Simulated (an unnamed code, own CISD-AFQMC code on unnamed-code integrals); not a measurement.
C4H6, SMILES `C1=CCC1` (charge 0, multiplicity 1).

Z-matrix (Å, degrees):
```
C
H 1 1.0922
H 1 1.0922 2 108.66
C 1 1.5156 2 115.88 3 -132.52
C 4 1.3351 1 94.43 2 -115.46
H 4 1.0825 5 133.53 1 -180.00
H 5 1.0825 4 133.53 6 0.00
C 5 1.5156 7 132.03 4 -180.00
H 8 1.0922 5 115.88 7 -64.54
H 8 1.0922 9 108.66 5 -132.52
```
Charge 0, spin multiplicity 1.

Frozen-core correlation energies in cc-pVDZ at a geometry from B3LYP-D3(BJ)/def2-TZVP, on an HF energy of -154.91217 Ha (<S^2> = 0.00). Wave-function levels are from the unnamed code, the walk from an own CISD-AFQMC code on the unnamed code integrals (time step 0.005/Ha, trial state from CCSD amplitudes, largest double 0.12).

```csv
level,correlation energy (mHa)
MP2,-542.5
CCSD,-585.7
CCSD(T),-606.7
```

Q: What correlation energy does phaseless AFQMC give, and where does it lie among these levels?

A: -608.6 ± 0.4 mHa (one standard error). AFQMC minus each level: MP2 -66.1 mHa, CCSD -22.9 mHa, CCSD(T) -1.9 mHa.
